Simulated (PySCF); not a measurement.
CH$_{4}$O, charge -1, doublet, at the geometry of the source list (a state made from the parent by changing its charge; the spin is typed, not shown lowest) (in this run its highest filled SCF level lies above zero, so its values depend strongly on the basis, on diffuse functions most of all); MP2/6-311G** (PySCF).

Input for PySCF:
```python
from pyscf import gto, scf, mp

mol = gto.M(
    atom='''
C    -0.362900    0.007400    0.017200
O     0.906800   -0.437700   -0.394800
H    -0.496800   -0.095100    1.099400
H    -1.089800   -0.623700   -0.490200
H    -0.538300    1.050700   -0.266200
H     1.581000    0.098500    0.034600
''',
    basis='6-311g**',
    charge=-1,
    spin=1,
    verbose=4,
)

mf = scf.UHF(mol)
mf.kernel()

pt = mp.MP2(mf)
pt.kernel()
print('E(MP2) = %.10f' % pt.e_tot)
```

What does PySCF print? Leave out banner, timings and long lists.


```
PySCF version 2.14.0

[INPUT] verbose = 4
[INPUT] num. atoms = 6
[INPUT] num. electrons = 19
[INPUT] charge = -1
[INPUT] spin (= nelec alpha-beta = 2S) = 1
[INPUT] symmetry False subgroup None
[INPUT] Mole.unit = angstrom
[INPUT] Symbol           X                Y                Z      unit          X                Y                Z       unit  Magmom
[INPUT]  1 C     -0.362900000000   0.007400000000   0.017200000000 AA   -0.685781610605   0.013983973322   0.032503289343 Bohr   0.0
[INPUT]  2 O      0.906800000000  -0.437700000000  -0.394800000000 AA    1.713603649756  -0.827133124722  -0.746063873978 Bohr   0.0
[INPUT]  3 H     -0.496800000000  -0.095100000000   1.099400000000 AA   -0.938815938684  -0.179712954446   2.077564901347 Bohr   0.0
[INPUT]  4 H     -1.089800000000  -0.623700000000  -0.490200000000 AA   -2.059423530551  -1.178622183891  -0.926343746262 Bohr   0.0
[INPUT]  5 H     -0.538300000000   1.050700000000  -0.266200000000 AA   -1.017239572853   1.985535239081  -0.503045094359 Bohr   0.0
[INPUT]  6 H      1.581000000000   0.098500000000   0.034600000000 AA    2.987657002937   0.186138023270   0.065384523910 Bohr   0.0

nuclear repulsion = 40.5111353451737
number of shells = 32
number of NR pGTOs = 94
number of NR cGTOs = 60
basis = 6-311g**
ecp = {}

******** <class 'pyscf.scf.uhf.UHF'> ********
method = UHF
initial guess = minao
damping factor = 0
level_shift factor = 0
DIIS = <class 'pyscf.scf.diis.CDIIS'>
diis_start_cycle = 1
diis_space = 8
diis_damp = 0
SCF conv_tol = 1e-09
SCF conv_tol_grad = None
SCF max_cycles = 50
direct_scf = True
direct_scf_tol = 1e-13
number electrons alpha = 10  beta = 9
Set gradient conv threshold to 3.16228e-05
init E= -115.11032385643

cycle= 1 E= -114.861081815174  delta_E= 0.249  |g|= 0.377  |ddm|=  3.2
cycle= 2 E= -114.90451904875  delta_E= -0.0434  |g|= 0.25  |ddm|= 1.23
cycle= 3 E= -114.926041386585  delta_E= -0.0215  |g|= 0.0291  |ddm|= 0.275
cycle= 4 E= -114.92727525738  delta_E= -0.00123  |g|= 0.00821  |ddm|= 0.304
cycle= 5 E= -114.927469407173  delta_E= -0.000194  |g|= 0.00352  |ddm|= 0.155
cycle= 6 E= -114.92752197648  delta_E= -5.26e-05  |g|= 0.00139  |ddm|= 0.103
cycle= 7 E= -114.927529980509  delta_E= -8e-06  |g|= 0.000586  |ddm|= 0.0423
cycle= 8 E= -114.927531363645  delta_E= -1.38e-06  |g|= 0.000235  |ddm|= 0.0196
cycle= 9 E= -114.927531613962  delta_E= -2.5e-07  |g|= 0.000148  |ddm|= 0.00726
cycle= 10 E= -114.927531752949  delta_E= -1.39e-07  |g|= 0.000111  |ddm|= 0.00545
cycle= 11 E= -114.927531907783  delta_E= -1.55e-07  |g|= 8.11e-05  |ddm|= 0.00829
cycle= 12 E= -114.927532025567  delta_E= -1.18e-07  |g|= 4.8e-05  |ddm|= 0.00953
cycle= 13 E= -114.927532080127  delta_E= -5.46e-08  |g|= 1.95e-05  |ddm|= 0.00912
cycle= 14 E= -114.927532085392  delta_E= -5.27e-09  |g|= 7.2e-06  |ddm|= 0.00315
cycle= 15 E= -114.927532085601  delta_E= -2.09e-10  |g|= 2.72e-06  |ddm|= 0.000744
Extra cycle  E= -114.927532085611  delta_E= -1.03e-11  |g|= 1.72e-06  |ddm|= 1.67e-05
converged SCF energy = -114.927532085611  <S^2> = 0.75168032  2S+1 = 2.0016796

******** <class 'pyscf.mp.ump2.UMP2'> ********
nocc = (np.int64(10), np.int64(9)), nmo = (60, 60)
E(UMP2) = -115.342314866315  E_corr = -0.414782780703828
E(SCS-UMP2) = -115.340528875336  E_corr = -0.412996789724713
E_corr(same-spin) = -0.0977798620614004
E_corr(oppo-spin) = -0.317002918642427
E(MP2) = -115.3423148663
```
